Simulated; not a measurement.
**Relaxing HfNb₂**

These are results of DFT PBE, scalar-relativistic, plane waves, PAW, not measurements. Cutoff 420 eV, Γ-centred k mesh, Gaussian smearing, no spin polarisation in the final step.

HfNb₂ was placed on the marcasite structure type (Pnnm, No. 58), with Hf in place of Fe, Nb in place of S, at a guessed volume.

```xyz
6
Lattice="4.6525 0.0000 0.0000 0.0000 5.6783 0.0000 0.0000 0.0000 3.5448" Properties=species:S:1:pos:R:3 pbc="T T T"
Hf    0.0000    0.0000    0.0000
Hf    2.3262    2.8392    1.7724
Nb    0.9324    2.1504    0.0000
Nb    3.7201    3.5279    0.0000
Nb    3.2586    0.6888    1.7724
Nb    1.3939    4.9896    1.7724
```

Cell and atoms relax at zero pressure; the relaxation can't lower the symmetry of the start. After a coarse first stage the cell is made exact in the group found at 0.06 Å.

The zero of energy is the elements' standard structures at the same level; no fitted shifts are applied.

**Question.** Which crystal results?

**Answer.** It ends in Immm (No. 71). Conventional cell: a = 2.901 Å, b = 4.900 Å, c = 8.295 Å. Hf is coordinated by 2 Nb at 2.81 Å, 2 Hf at 2.90 Å and 8 Nb at 3.15 Å; around Nb lie 1 Nb at 2.68 Å, 1 Hf at 2.81 Å, 2 Nb at 2.90 Å, 4 Hf at 3.15 Å and 4 Nb at 3.20 Å.

```xyz
3
Lattice="-1.4504 2.4499 4.1474 1.4504 -2.4499 4.1474 1.4504 2.4499 -4.1474" Properties=species:S:1:pos:R:3 pbc="T T T"
Hf    0.0000    0.0000    0.0000
Nb    0.0000    0.0000    2.8055
Nb    0.0000    0.0000    5.4893
```

**Question.** What are its volume, energy, density and gap?

**Answer.** The volume per atom is 19.65 Å³ and the density is 10.26 g/cm³. The energy over the elements is 0.18 eV/atom and the gap on the 18×18×18 mesh is 0 eV (a metal).

The final run used a 18×18×18 mesh on its 3-atom cell and 0.10 eV smearing. The k mesh leaves about 4 meV/atom of noise in metals. Spin–orbit coupling is left out. Symmetry constrained the relaxation, so the result can be a saddle point.

Cost: 3 runs of about 16 core-minutes in all, on Arm Neoverse V2 (shared hosts).